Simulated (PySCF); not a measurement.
Isomers of C4H8F2.

All values: PBE0/pcSseg-1 (PySCF) at GFN2-xTB geometries, gas phase, one conformer each.

(1) Rank by the highest Hirshfeld charge on any atom, highest value first.
A. `[CH3:1][CH:2]([CH2:3][F:4])[CH2:5][F:6]` with C1–C2–C3–F4 -57°, C1–C2–C5–F6 -170°
B. `[CH3:1][CH2:2][C@H:3]([F:4])[CH2:5][F:6]` with C1–C2–C3–F4 -65°, C2–C3–C5–F6 -68°
C. `[CH3:1][CH2:2][CH2:3][CH:4]([F:5])[F:6]` with C1–C2–C3–C4 180°, C2–C3–C4–F5 64°
D. `[CH3:1][CH2:2][C:3]([CH3:4])([F:5])[F:6]` with C1–C2–C3–C4 58°

(2) Rank by HOMO–LUMO gap, highest first.
A. `[CH3:1][CH:2]([CH3:3])[CH:4]([F:5])[F:6]` with C1–C2–C4–F5 -56°
B. `[CH3:1][C@@H:2]([F:3])[C@@H:4]([CH3:5])[F:6]` with C1–C2–C4–C5 49°
C. `[CH3:1][CH2:2][CH2:3][CH:4]([F:5])[F:6]` with C1–C2–C3–C4 180°, C2–C3–C4–F5 64°

Results:

(1) D (+0.190 e), C (+0.150 e), B (+0.060 e), A (+0.045 e).

(2) C (10.69 eV), A (10.54 eV), B (10.37 eV).

All values together:

| SMILES | μ (D) | HOMO (eV) | LUMO (eV) | lowest IAO charge (e) | highest IAO charge (e) | lowest Hirshfeld charge (e) | highest Hirshfeld charge (e) |
| --- | --- | --- | --- | --- | --- | --- | --- |
| C[C@@H](F)[C@@H](C)F | 3.02 | -8.98 | 1.39 | -0.442 (C) | +0.174 (C) | -0.124 (C) | +0.059 (C) |
| CC(CF)CF | 1.96 | -9.08 | 1.36 | -0.426 (C) | +0.150 (H) | -0.122 (F) | +0.045 (H) |
| CCC(C)(F)F | 2.42 | -9.17 | 1.37 | -0.455 (C) | +0.578 (C) | -0.134 (C) | +0.190 (C) |
| CC[C@H](F)CF | 0.54 | -9.08 | 1.66 | -0.420 (C) | +0.173 (C) | -0.118 (C) | +0.060 (C) |
| CCCC(F)F | 2.33 | -9.26 | 1.43 | -0.416 (C) | +0.453 (C) | -0.115 (C/F) | +0.150 (C) |
| CC(C)C(F)F | 2.17 | -9.16 | 1.38 | -0.425 (C) | +0.446 (C) | -0.125 (C) | +0.150 (C) |

Conformers: `[CH3:1][C@@H:2]([F:3])[C@@H:4]([CH3:5])[F:6]` with C1–C2–C4–C5 49°; `[CH3:1][CH:2]([CH2:3][F:4])[CH2:5][F:6]` with C1–C2–C3–F4 -57°, C1–C2–C5–F6 -170°; `[CH3:1][CH2:2][C:3]([CH3:4])([F:5])[F:6]` with C1–C2–C3–C4 58°; `[CH3:1][CH2:2][C@H:3]([F:4])[CH2:5][F:6]` with C1–C2–C3–F4 -65°, C2–C3–C5–F6 -68°; `[CH3:1][CH2:2][CH2:3][CH:4]([F:5])[F:6]` with C1–C2–C3–C4 180°, C2–C3–C4–F5 64°; `[CH3:1][CH:2]([CH3:3])[CH:4]([F:5])[F:6]` with C1–C2–C4–F5 -56°.

Timing: 6 timed runs behind this (PBE0/pcSseg-1 NMR shielding; inputs of 14 atoms) took 13 to 25 s of wall time each (median 13 s), on one thread of Arm Neoverse V2 (where recorded). Some hosts were shared, so the times are rough.
